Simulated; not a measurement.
# A basis-limit estimate, worked out

The pair of H₂O (SMILES O, atoms 1–3) and C₂H₄O (SMILES CC=O, atoms 4–10), both closed shells, in one local arrangement (a lower one may exist), relaxed at PBE0-D4/def2-TZVP:

```xyz
10
angstrom
O -0.5302 0.1377 -2.7438
H -0.0438 -0.0777 -3.5410
H -0.1965 -0.4700 -2.0662
C 0.1789 0.0928 1.8339
C 0.0291 -0.0096 0.3560
O 0.2914 -0.9978 -0.2839
H 0.8529 0.9217 2.0721
H 0.5575 -0.8365 2.2564
H -0.7897 0.3449 2.2772
H -0.3496 0.8945 -0.1609
```

Both fragments are computed in the basis of the whole pair.

Basis: def2-TZVPPD and def2-QZVPPD; cores frozen in the correlated methods.

Energies in eV:

| quantity | pair | first fragment | second fragment |
| --- | --- | --- | --- |
| Hartree–Fock, triple zeta (X = 3) | -6232.81120 | -2069.78890 | -4162.84408 |
| Hartree–Fock, quadruple zeta (X = 4) | -6233.07779 | -2069.87526 | -4163.02463 |
| MP2 correlation, X = 3 | -22.70161 | -7.18640 | -15.46384 |
| MP2 correlation, X = 4 | -24.27285 | -7.72034 | -16.48880 |
| CCSD(T) correlation, X = 3 | -24.27961 | -7.55262 | -16.67387 |

Task: Work out the interaction energy at the basis limit: extrapolate Hartree–Fock as E(X) = E∞ + A exp(−7.88 √X) and the MP2 correlation as E(X) = E∞ + B X^−2.97 (the exponents that Neese and Valeev fitted for def2-TZVPP and QZVPP, reused here for the diffuse sets), then add CCSD(T) − MP2 in triple zeta.

Result: Each step is linear, so take the differences first (pair − first fragment − second fragment): Hartree–Fock -0.17822 (X = 3) and -0.17790 (X = 4); MP2 correlation -0.05137 and -0.06371; CCSD(T) correlation -0.05312.
Two points give E∞ = E(4) + w [E(4) − E(3)], with w = 1/(exp(7.88 (2 − √3)) − 1) = 0.1377 for Hartree–Fock and w = 1/((4/3)^2.97 − 1) = 0.7407 for the correlation.
Hartree–Fock: -0.17790 + 0.1377 × 0.00032 = -0.1779 eV.
MP2 correlation: -0.06371 + 0.7407 × (-0.01234) = -0.0729 eV.
CCSD(T) − MP2: -0.05312 − (-0.05137) = -0.0018 eV.
Sum: -0.1779 + (-0.0729) + (-0.0018) = -0.2526 eV, or -5.83 kcal/mol. Plain CCSD(T) in triple zeta gives -0.2313 eV, so the larger basis shifts the result by -0.0213 eV.

T1 diagnostic: at most 0.015.

For scale, one of the runs: CCSD(T)/def2-TZVPPD, 256 basis functions, launched by `dft run in.yaml --threads 4 --pin off --events-out ev --progress --plain --max-ram 9574MiB`. Hardware: 4 CPU threads of an Intel Xeon 6975P-C, shared host. Wall time 35 s; peak host memory 6.6 GiB.
